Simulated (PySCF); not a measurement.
C4H5O2 (doublet state).
Structure used (GFN2-xTB), in Å, numbered top down from 1:
```
atom  x, y, z in Å
O1     2.2189   -0.8699    0.0241
C2     1.0816   -0.4261    0.0117
C3    -0.1548   -1.1192    0.0596
C4    -1.2586   -0.1582    0.0191
O5    -0.7032    1.1349   -0.0546
C6     0.7080    1.0538   -0.0650
H7    -0.2791   -2.1827    0.1129
H8    -1.9198   -0.3195   -0.8497
H9    -1.9063   -0.2238    0.9104
H10    1.0999    1.5076   -0.9830
H11    1.1188    1.6058    0.7886
```

As a line formula: `O=C1[CH]COC1` [radical].

Computed with UKS B3LYP, pcH-1 on C H O, non-relativistic, mean-field spin-orbit, GIAO in PySCF 2.14.0. Isolated species at its GFN2-xTB geometry, gas phase. The geometry wasn't refined by DFT: couplings that depend on bond lengths, twists or pyramidal angles can differ widely from those at the functional's own minimum. The SCF solution wasn't tested for stability.

(1) The isotropic 17O couplings are -19.4, +0.9 MHz. Assign them to O1; O5.

(2) Match the computed a_iso(13C) values +61.7, -37.9, -32.1, -5.5 MHz with the sites C2; C3; C4; C6.

(3) The isotropic 1H couplings, averaged over equivalent nuclei, are +134.1, -48.9, +11.6 MHz. Assign them to H7; H8/H9; H10/H11.

## Answers

(1) 
```csv
site,a_iso (MHz),ρ(0) (bohr⁻³),position,distance from C3 (Å),spin population,largest |T| (MHz)
O1,-19.4,+0.0320,2 bonds from C3,2.39,+0.30,91.4
O5,+0.9,-0.0015,2 bonds from C3,2.32,0.00,0.6
```

(2) 
```json
{"site": "C2", "a_iso (MHz)": "-37.9", "ρ(0) (bohr⁻³)": "-0.0337", "position": "1 bond from C3", "distance from C3 (Å)": "1.42", "spin population": "-0.11", "largest |T| (MHz)": "12.0"}
{"site": "C3", "a_iso (MHz)": "+61.7", "ρ(0) (bohr⁻³)": "+0.0549", "position": "largest spin population", "distance from C3 (Å)": "0.00", "spin population": "+0.79", "largest |T| (MHz)": "123.4"}
{"site": "C4", "a_iso (MHz)": "-32.1", "ρ(0) (bohr⁻³)": "-0.0285", "position": "1 bond from C3", "distance from C3 (Å)": "1.46", "spin population": "-0.07", "largest |T| (MHz)": "2.7"}
{"site": "C6", "a_iso (MHz)": "-5.5", "ρ(0) (bohr⁻³)": "-0.0049", "position": "2 bonds from C3", "distance from C3 (Å)": "2.34", "spin population": "0.00", "largest |T| (MHz)": "1.5"}
```

(3) 
```
   site  a_iso (MHz)  ρ(0) (bohr⁻³)            position  distance from C3 (Å)  bound to  spin population there  largest |T| (MHz)
     H7        -48.9        -0.0109   α, 1 bond from C3                  1.07        C3                  +0.79               30.2
  H8/H9       +134.1        +0.0300  β, 2 bonds from C3                  2.14        C4                  -0.07                7.6
H10/H11        +11.6        +0.0026  γ, 3 bonds from C3                  3.09        C6                   0.00                3.4
```

ρ(0) is the spin density at the nucleus and T the dipolar tensor; entries for several nuclei are means. The Mulliken spin populations are largest on C3 (+0.79), O1 (+0.30), C2 (-0.11) and C4 (-0.07). The positive populations add up to 1.21 and the negative ones to -0.21, together 2S = 1. The angles at C3 add up to 360.0°, so it is planar; its axial dipolar tensor and the negative coupling of its proton fit spin in a p orbital normal to that plane.

Examples of negative spin density at the nucleus (bohr⁻³): C2 (-0.0337), C4 (-0.0285) and H7 (-0.0109).

Means are taken over nuclei equivalent by connectivity, which assumes that they swap fast.

The run took 28 s on Arm Neoverse V1, one thread, no GPU (shared host).
